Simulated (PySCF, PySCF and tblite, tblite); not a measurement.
# 1,3-bis(methylene)cyclobutane (C6H8): a scan of ring puckering, part 2 of 4

PySCF and tblite. Atoms count from 0. Earlier steps stand in the parts before.

### 10 Shieldings, coordinate held at 35.5: BHandHLYP/pcSseg-1

Job settings and geometry (Å):

```
{"job": {"kind": "nmr", "xc": "BHandHLYP", "basis": "pcSseg-1", "every": 1, "pop": false}, "charge": 0, "multiplicity": 1}
C     -2.076917     0.285232     0.426917
C     -0.962081    -0.102432    -0.150395
C      0.022382     0.517453    -1.107742
C      0.971018    -0.043126    -0.076350
C      2.006884     0.437550     0.576283
C      0.059052    -1.221441     0.116686
H     -2.544263    -0.297893     1.202295
H     -2.565371     1.203856     0.147428
H      0.074809     0.001906    -2.062965
H     -0.009184     1.595980    -1.260263
H      2.434421     1.394449     0.329471
H      2.463914    -0.104768     1.386550
H      0.104453    -1.946813    -0.689818
H      0.043360    -1.719272     1.084608
```

Output:

```text
coarse grid: 11480 points
cycle   1  E = -233.1065633371  dE =  1.162e+00  |g| = 3.234e-01  |ddm| = 3.392e+00
cycle   2  E = -233.1279139454  dE = -2.135e-02  |g| = 2.213e-01  |ddm| = 5.319e-01
cycle   3  E = -233.1386497376  dE = -1.074e-02  |g| = 7.094e-02  |ddm| = 2.174e-01
cycle   4  E = -233.1396591343  dE = -1.009e-03  |g| = 3.642e-02  |ddm| = 9.106e-02
cycle   5  E = -233.1399938598  dE = -3.347e-04  |g| = 2.823e-03  |ddm| = 3.355e-02
cycle   6  E = -233.1399958397  dE = -1.980e-06  |g| = 1.162e-03  |ddm| = 4.192e-03
final grid: 110224 points
cycle   7  E = -233.1749053313  dE = -1.904e-05  |g| = 3.267e-03  |ddm| = 1.957e-02
cycle   8  E = -233.1749057662  dE = -4.349e-07  |g| = 3.112e-03  |ddm| = 6.340e-03
cycle   9  E = -233.1749081583  dE = -2.392e-06  |g| = 5.932e-04  |ddm| = 3.135e-03
cycle  10  E = -233.1749082380  dE = -7.977e-08  |g| = 1.310e-04  |ddm| = 5.548e-04
cycle  11  E = -233.1749082425  dE = -4.461e-09  |g| = 2.853e-05  |ddm| = 1.445e-04
cycle  12  E = -233.1749082427  dE = -2.050e-10  |g| = 5.125e-06  |ddm| = 2.853e-05
converged SCF energy = -233.1749082427

GIAO shielding tensors (ppm)
atom      isotropic    diamagn.    paramagn.     s11        s22        s33       span
  0 C       84.193     253.547    -169.353    -17.683    104.560    165.703    183.386
  1 C       38.957     262.158    -223.201    -81.076     37.723    160.224    241.300
  2 C      140.994     249.027    -108.033    124.876    145.506    152.599     27.723
  3 C       40.263     261.818    -221.555    -81.677     39.617    162.849    244.526
  4 C       84.257     253.423    -169.165    -17.546    104.889    165.429    182.976
  5 C      139.698     249.129    -109.431    122.759    144.724    151.611     28.852
  6 H       26.961      30.646      -3.684     24.434     25.211     31.238      6.804
  7 H       26.958      30.586      -3.628     24.396     25.279     31.198      6.802
  8 H       29.026      30.122      -1.097     26.038     27.956     33.083      7.046
  9 H       29.262      32.023      -2.760     26.215     27.120     34.453      8.238
 10 H       27.000      30.646      -3.646     24.435     25.282     31.282      6.847
 11 H       26.997      30.616      -3.618     24.427     25.317     31.248      6.821
 12 H       29.038      30.186      -1.147     26.124     27.969     33.023      6.899
 13 H       29.265      32.071      -2.807     26.234     27.138     34.422      8.188
```

Run time: 11 s. Hardware: 1 thread of Arm Neoverse V1, shared host; peak memory 0.77 GiB.

In short: HOMO -7.80 eV, LUMO 0.75 eV; dipole 0.28 D.

### 11 Shieldings, coordinate held at -29: BHandHLYP/pcSseg-1

Job settings and geometry (Å):

```
{"job": {"kind": "nmr", "xc": "BHandHLYP", "basis": "pcSseg-1", "every": 1, "pop": false}, "charge": 0, "multiplicity": 1}
C     -2.126192    -0.377851    -0.508742
C     -1.003274     0.024430     0.041200
C     -0.035111     1.153308    -0.214569
C      0.991372     0.097294     0.119586
C      2.177960    -0.214011    -0.352175
C     -0.004715    -0.596276     1.013429
H     -2.597776    -1.302130    -0.219997
H     -2.617931     0.199592    -1.273847
H     -0.014540     1.602970    -1.207263
H     -0.093835     1.933889     0.542274
H      2.674378     0.401786    -1.083352
H      2.699146    -1.099888    -0.029811
H      0.035039    -1.681840     1.091705
H     -0.062425    -0.152800     2.005348
```

Output:

```text
coarse grid: 11480 points
cycle   1  E = -233.1160806726  dE =  1.131e+00  |g| = 3.217e-01  |ddm| = 3.390e+00
cycle   2  E = -233.1379520539  dE = -2.187e-02  |g| = 2.139e-01  |ddm| = 5.268e-01
cycle   3  E = -233.1481076063  dE = -1.016e-02  |g| = 6.765e-02  |ddm| = 2.153e-01
cycle   4  E = -233.1489932323  dE = -8.856e-04  |g| = 3.682e-02  |ddm| = 8.672e-02
cycle   5  E = -233.1493351035  dE = -3.419e-04  |g| = 2.664e-03  |ddm| = 3.402e-02
cycle   6  E = -233.1493368620  dE = -1.758e-06  |g| = 1.097e-03  |ddm| = 3.993e-03
final grid: 110224 points
cycle   7  E = -233.1838025712  dE = -1.778e-05  |g| = 3.197e-03  |ddm| = 1.976e-02
cycle   8  E = -233.1838029960  dE = -4.248e-07  |g| = 3.040e-03  |ddm| = 6.151e-03
cycle   9  E = -233.1838052902  dE = -2.294e-06  |g| = 5.843e-04  |ddm| = 3.069e-03
cycle  10  E = -233.1838053687  dE = -7.856e-08  |g| = 1.254e-04  |ddm| = 5.346e-04
cycle  11  E = -233.1838053727  dE = -4.001e-09  |g| = 2.507e-05  |ddm| = 1.395e-04
cycle  12  E = -233.1838053729  dE = -1.540e-10  |g| = 4.216e-06  |ddm| = 2.518e-05
converged SCF energy = -233.1838053729

GIAO shielding tensors (ppm)
atom      isotropic    diamagn.    paramagn.     s11        s22        s33       span
  0 C       80.812     252.910    -172.099    -26.103    103.662    164.876    190.979
  1 C       36.465     262.769    -226.304    -82.749     33.919    158.224    240.973
  2 C      142.130     247.633    -105.502    125.311    149.986    151.094     25.783
  3 C       37.051     262.607    -225.556    -83.268     34.880    159.543    242.811
  4 C       80.773     252.831    -172.058    -26.131    103.747    164.703    190.834
  5 C      141.476     247.710    -106.235    124.245    149.640    150.542     26.297
  6 H       26.851      30.417      -3.565     24.144     25.349     31.061      6.917
  7 H       26.848      30.384      -3.536     24.119     25.383     31.043      6.923
  8 H       29.131      31.666      -2.535     25.863     27.483     34.047      8.184
  9 H       28.793      29.873      -1.080     26.456     27.152     32.773      6.317
 10 H       26.865      30.407      -3.542     24.138     25.380     31.076      6.938
 11 H       26.865      30.394      -3.530     24.131     25.399     31.063      6.932
 12 H       29.139      31.703      -2.564     25.885     27.497     34.034      8.149
 13 H       28.808      29.917      -1.108     26.499     27.173     32.752      6.253
```

Run time: 11 s. Hardware: 1 thread of Arm Neoverse V1, shared host; peak memory 0.76 GiB.

This run: HOMO -8.12 eV, LUMO 0.84 eV; dipole 0.26 D.

### 12 Shieldings, coordinate held at -15: BHandHLYP/pcSseg-1

Job settings and geometry (Å):

```
{"job": {"kind": "nmr", "xc": "BHandHLYP", "basis": "pcSseg-1", "every": 1, "pop": false}, "charge": 0, "multiplicity": 1}
C     -2.289621    -0.241846    -0.309466
C     -1.034416    -0.006316     0.002543
C     -0.021106     1.030275    -0.420028
C      1.032978     0.070053     0.077141
C      2.320792    -0.070289    -0.147083
C      0.001772    -0.740447     0.824845
H     -2.818800    -1.095525     0.080540
H     -2.838340     0.405675    -0.973206
H      0.006574     1.301324    -1.475617
H     -0.077806     1.944049     0.173262
H      2.864267     0.618526    -0.772311
H      2.885032    -0.881707     0.281745
H      0.045911    -1.824582     0.720343
H     -0.044012    -0.493444     1.886482
```

Output:

```text
coarse grid: 11480 points
cycle   1  E = -233.1236046540  dE =  1.101e+00  |g| = 3.217e-01  |ddm| = 3.430e+00
cycle   2  E = -233.1462680314  dE = -2.266e-02  |g| = 2.061e-01  |ddm| = 5.230e-01
cycle   3  E = -233.1559232327  dE = -9.655e-03  |g| = 6.210e-02  |ddm| = 2.084e-01
cycle   4  E = -233.1566251152  dE = -7.019e-04  |g| = 3.678e-02  |ddm| = 8.252e-02
cycle   5  E = -233.1569664520  dE = -3.413e-04  |g| = 2.437e-03  |ddm| = 3.306e-02
cycle   6  E = -233.1569679277  dE = -1.476e-06  |g| = 1.007e-03  |ddm| = 3.585e-03
final grid: 110224 points
cycle   7  E = -233.1912094631  dE = -1.619e-05  |g| = 3.014e-03  |ddm| = 1.561e-02
cycle   8  E = -233.1912098620  dE = -3.989e-07  |g| = 2.829e-03  |ddm| = 5.968e-03
cycle   9  E = -233.1912118629  dE = -2.001e-06  |g| = 5.641e-04  |ddm| = 2.849e-03
cycle  10  E = -233.1912119375  dE = -7.458e-08  |g| = 1.170e-04  |ddm| = 5.094e-04
cycle  11  E = -233.1912119409  dE = -3.401e-09  |g| = 1.957e-05  |ddm| = 1.376e-04
cycle  12  E = -233.1912119410  dE = -9.140e-11  |g| = 3.976e-06  |ddm| = 1.857e-05
converged SCF energy = -233.1912119410

GIAO shielding tensors (ppm)
atom      isotropic    diamagn.    paramagn.     s11        s22        s33       span
  0 C       74.221     252.617    -178.395    -40.601    100.042    163.224    203.825
  1 C       33.438     262.153    -228.715    -85.930     30.021    156.222    242.152
  2 C      145.030     246.869    -101.839    129.079    147.880    158.132     29.053
  3 C       33.559     262.144    -228.585    -85.977     30.239    156.415    242.392
  4 C       74.236     252.582    -178.346    -40.548    100.027    163.227    203.775
  5 C      144.924     246.866    -101.943    128.954    147.713    158.105     29.151
  6 H       26.674      30.168      -3.494     23.648     25.571     30.804      7.156
  7 H       26.676      30.156      -3.481     23.645     25.579     30.804      7.159
  8 H       28.804      30.910      -2.106     25.357     27.868     33.187      7.830
  9 H       28.517      29.836      -1.320     25.865     27.209     32.476      6.611
 10 H       26.681      30.156      -3.476     23.654     25.578     30.810      7.156
 11 H       26.682      30.162      -3.481     23.653     25.585     30.807      7.154
 12 H       28.805      30.920      -2.115     25.366     27.868     33.182      7.816
 13 H       28.519      29.843      -1.325     25.870     27.209     32.477      6.607
```

Run time: 11 s. Hardware: 1 thread of Arm Neoverse V1, shared host; peak memory 0.77 GiB.

In short: HOMO -8.02 eV, LUMO 0.83 eV; dipole 0.18 D.

### 13 Shieldings, coordinate held at 0: BHandHLYP/pcSseg-1

Job settings and geometry (Å):

```
{"job": {"kind": "nmr", "xc": "BHandHLYP", "basis": "pcSseg-1", "every": 1, "pop": false}, "charge": 0, "multiplicity": 1}
C     -2.355907    -0.089235    -0.085329
C     -1.042330    -0.038555    -0.038597
C     -0.009650     0.892513    -0.627276
C      1.046665     0.042368     0.036451
C      2.360295     0.090517     0.079014
C      0.014237    -0.888664     0.625056
H     -2.910393    -0.862289     0.420427
H     -2.931254     0.640909    -0.629942
H      0.029896     0.906092    -1.717426
H     -0.063026     1.923556    -0.274957
H      2.915973     0.860179    -0.430459
H      2.935220    -0.638445     0.625428
H      0.068670    -1.918387     0.269407
H     -0.024629    -0.904436     1.715127
```

Output:

```text
coarse grid: 11480 points
cycle   1  E = -233.1242739029  dE =  1.093e+00  |g| = 3.220e-01  |ddm| = 3.493e+00
cycle   2  E = -233.1473038280  dE = -2.303e-02  |g| = 2.025e-01  |ddm| = 5.236e-01
cycle   3  E = -233.1567351332  dE = -9.431e-03  |g| = 5.925e-02  |ddm| = 1.882e-01
cycle   4  E = -233.1573547852  dE = -6.197e-04  |g| = 3.640e-02  |ddm| = 7.933e-02
cycle   5  E = -233.1576889872  dE = -3.342e-04  |g| = 2.347e-03  |ddm| = 3.203e-02
cycle   6  E = -233.1576903598  dE = -1.373e-06  |g| = 9.707e-04  |ddm| = 3.280e-03
final grid: 110224 points
cycle   7  E = -233.1922451836  dE = -1.567e-05  |g| = 2.996e-03  |ddm| = 1.615e-02
cycle   8  E = -233.1922457131  dE = -5.295e-07  |g| = 2.735e-03  |ddm| = 5.396e-03
cycle   9  E = -233.1922475922  dE = -1.879e-06  |g| = 5.551e-04  |ddm| = 2.776e-03
cycle  10  E = -233.1922476643  dE = -7.216e-08  |g| = 1.219e-04  |ddm| = 4.948e-04
cycle  11  E = -233.1922476681  dE = -3.798e-09  |g| = 1.824e-05  |ddm| = 1.256e-04
cycle  12  E = -233.1922476682  dE = -8.566e-11  |g| = 4.728e-06  |ddm| = 1.768e-05
converged SCF energy = -233.1922476682

GIAO shielding tensors (ppm)
atom      isotropic    diamagn.    paramagn.     s11        s22        s33       span
  0 C       71.048     253.055    -182.007    -47.267     97.935    162.474    209.741
  1 C       32.598     261.562    -228.965    -87.278     28.631    156.440    243.719
  2 C      146.509     247.029    -100.520    131.975    145.743    161.808     29.834
  3 C       32.642     261.581    -228.939    -87.196     28.621    156.500    243.696
  4 C       71.119     253.043    -181.924    -47.118     97.966    162.509    209.627
  5 C      146.515     247.011    -100.497    131.958    145.826    161.760     29.802
  6 H       26.596      30.110      -3.514     23.408     25.669     30.712      7.303
  7 H       26.597      30.106      -3.509     23.410     25.670     30.711      7.301
  8 H       28.529      30.250      -1.721     25.248     27.745     32.594      7.346
  9 H       28.530      30.243      -1.712     25.252     27.740     32.599      7.347
 10 H       26.599      30.102      -3.504     23.419     25.672     30.706      7.287
 11 H       26.605      30.113      -3.508     23.421     25.674     30.721      7.300
 12 H       28.531      30.252      -1.721     25.250     27.748     32.596      7.346
 13 H       28.529      30.241      -1.711     25.248     27.742     32.599      7.352
```

It took 11 s on 1 thread of Arm Neoverse V1, shared host; peak memory 0.77 GiB.

This run: HOMO -7.87 eV, LUMO 0.79 eV; dipole 0.00 D.

### 14 Shieldings, coordinate held at 15: BHandHLYP/pcSseg-1

Job settings and geometry (Å):

```
{"job": {"kind": "nmr", "xc": "BHandHLYP", "basis": "pcSseg-1", "every": 1, "pop": false}, "charge": 0, "multiplicity": 1}
C     -2.317204     0.070365     0.136343
C     -1.029066    -0.069064    -0.085971
C      0.003831     0.738891    -0.834452
C      1.037890     0.008876    -0.011191
C      2.292137     0.246349     0.303311
C      0.027325    -1.028942     0.414146
H     -2.860624    -0.617406     0.762664
H     -2.881204     0.880951    -0.294352
H      0.051928     0.487789    -1.895054
H     -0.040717     1.823398    -0.733196
H      2.822121     1.098751    -0.088047
H      2.840014    -0.399600     0.969135
H      0.082289    -1.944104    -0.176840
H     -0.000613    -1.295025     1.470726
```

Output:

```text
coarse grid: 11480 points
cycle   1  E = -233.1235665685  dE =  1.102e+00  |g| = 3.218e-01  |ddm| = 3.430e+00
cycle   2  E = -233.1462413734  dE = -2.267e-02  |g| = 2.061e-01  |ddm| = 5.233e-01
cycle   3  E = -233.1558975372  dE = -9.656e-03  |g| = 6.205e-02  |ddm| = 2.084e-01
cycle   4  E = -233.1565977466  dE = -7.002e-04  |g| = 3.678e-02  |ddm| = 8.246e-02
cycle   5  E = -233.1569390138  dE = -3.413e-04  |g| = 2.438e-03  |ddm| = 3.305e-02
cycle   6  E = -233.1569404898  dE = -1.476e-06  |g| = 1.007e-03  |ddm| = 3.585e-03
final grid: 110224 points
cycle   7  E = -233.1911959210  dE = -1.619e-05  |g| = 3.018e-03  |ddm| = 1.568e-02
cycle   8  E = -233.1911963194  dE = -3.985e-07  |g| = 2.834e-03  |ddm| = 5.971e-03
cycle   9  E = -233.1911983261  dE = -2.007e-06  |g| = 5.649e-04  |ddm| = 2.853e-03
cycle  10  E = -233.1911984009  dE = -7.477e-08  |g| = 1.169e-04  |ddm| = 5.101e-04
cycle  11  E = -233.1911984043  dE = -3.400e-09  |g| = 1.964e-05  |ddm| = 1.378e-04
cycle  12  E = -233.1911984044  dE = -9.214e-11  |g| = 4.012e-06  |ddm| = 1.872e-05
converged SCF energy = -233.1911984044

GIAO shielding tensors (ppm)
atom      isotropic    diamagn.    paramagn.     s11        s22        s33       span
  0 C       74.260     252.613    -178.353    -40.531    100.060    163.252    203.783
  1 C       33.468     262.169    -228.701    -85.904     29.990    156.317    242.221
  2 C      145.053     246.869    -101.816    129.146    147.953    158.061     28.915
  3 C       33.552     262.162    -228.610    -85.995     30.165    156.486    242.481
  4 C       74.239     252.591    -178.352    -40.564    100.062    163.220    203.784
  5 C      144.936     246.893    -101.957    128.941    147.804    158.062     29.121
  6 H       26.679      30.176      -3.497     23.654     25.576     30.807      7.152
  7 H       26.679      30.161      -3.482     23.649     25.582     30.807      7.157
  8 H       28.516      29.826      -1.309     25.863     27.207     32.479      6.617
  9 H       28.803      30.910      -2.107     25.355     27.867     33.188      7.833
 10 H       26.681      30.160      -3.479     23.651     25.582     30.809      7.158
 11 H       26.680      30.166      -3.486     23.650     25.582     30.809      7.159
 12 H       28.522      29.848      -1.326     25.872     27.217     32.478      6.606
 13 H       28.809      30.936      -2.127     25.365     27.876     33.184      7.819
```

It took 11 s on 1 thread of Arm Neoverse V1, shared host; peak memory 0.77 GiB.

In short: HOMO -8.02 eV, LUMO 0.83 eV; dipole 0.18 D.

### 15 Shieldings, coordinate held at 28.9: BHandHLYP/pcSseg-1

Job settings and geometry (Å):

```
{"job": {"kind": "nmr", "xc": "BHandHLYP", "basis": "pcSseg-1", "every": 1, "pop": false}, "charge": 0, "multiplicity": 1}
C     -2.179686     0.217715     0.335555
C     -0.992196    -0.094536    -0.130871
C      0.017510     0.587174    -1.021383
C      1.003655    -0.026622    -0.056344
C      2.124940     0.381407     0.494632
C      0.046080    -1.159978     0.209881
H     -2.679673    -0.397511     1.064818
H     -2.698836     1.103999     0.010082
H      0.068667     0.140717    -2.013148
H     -0.017769     1.673042    -1.107095
H      2.592553     1.306899     0.203146
H      2.619567    -0.189582     1.262478
H      0.095633    -1.943019    -0.544211
H      0.027603    -1.601355     1.205497
```

Output:

```text
coarse grid: 11480 points
cycle   1  E = -233.1160589790  dE =  1.130e+00  |g| = 3.216e-01  |ddm| = 3.390e+00
cycle   2  E = -233.1379224198  dE = -2.186e-02  |g| = 2.138e-01  |ddm| = 5.267e-01
cycle   3  E = -233.1480725788  dE = -1.015e-02  |g| = 6.764e-02  |ddm| = 2.153e-01
cycle   4  E = -233.1489582618  dE = -8.857e-04  |g| = 3.681e-02  |ddm| = 8.669e-02
cycle   5  E = -233.1492999292  dE = -3.417e-04  |g| = 2.662e-03  |ddm| = 3.401e-02
cycle   6  E = -233.1493016849  dE = -1.756e-06  |g| = 1.096e-03  |ddm| = 3.989e-03
final grid: 110224 points
cycle   7  E = -233.1838274686  dE = -1.779e-05  |g| = 3.196e-03  |ddm| = 1.971e-02
cycle   8  E = -233.1838278930  dE = -4.244e-07  |g| = 3.040e-03  |ddm| = 6.176e-03
cycle   9  E = -233.1838301862  dE = -2.293e-06  |g| = 5.834e-04  |ddm| = 3.067e-03
cycle  10  E = -233.1838302645  dE = -7.827e-08  |g| = 1.258e-04  |ddm| = 5.340e-04
cycle  11  E = -233.1838302686  dE = -4.035e-09  |g| = 2.542e-05  |ddm| = 1.422e-04
cycle  12  E = -233.1838302687  dE = -1.597e-10  |g| = 4.360e-06  |ddm| = 2.574e-05
converged SCF energy = -233.1838302687

GIAO shielding tensors (ppm)
atom      isotropic    diamagn.    paramagn.     s11        s22        s33       span
  0 C       80.797     252.924    -172.127    -26.132    103.658    164.865    190.997
  1 C       36.416     262.788    -226.372    -82.763     33.812    158.199    240.962
  2 C      142.095     247.667    -105.573    125.194    150.007    151.083     25.889
  3 C       37.094     262.576    -225.482    -83.149     34.794    159.638    242.787
  4 C       80.796     252.830    -172.034    -26.027    103.668    164.747    190.774
  5 C      141.417     247.716    -106.299    124.110    149.655    150.487     26.377
  6 H       26.849      30.420      -3.572     24.143     25.343     31.061      6.918
  7 H       26.843      30.384      -3.541     24.115     25.380     31.034      6.919
  8 H       28.790      29.873      -1.083     26.459     27.146     32.765      6.306
  9 H       29.133      31.680      -2.547     25.862     27.492     34.046      8.184
 10 H       26.869      30.412      -3.543     24.149     25.381     31.077      6.928
 11 H       26.866      30.394      -3.528     24.139     25.405     31.055      6.916
 12 H       28.799      29.905      -1.105     26.495     27.164     32.738      6.243
 13 H       29.133      31.699      -2.566     25.876     27.493     34.030      8.153
```

Wall time 11 s (1 thread of Arm Neoverse V1, shared host); peak memory 0.69 GiB.

Key values: HOMO -8.12 eV, LUMO 0.84 eV; dipole 0.26 D.

[end of part 2 of 4]
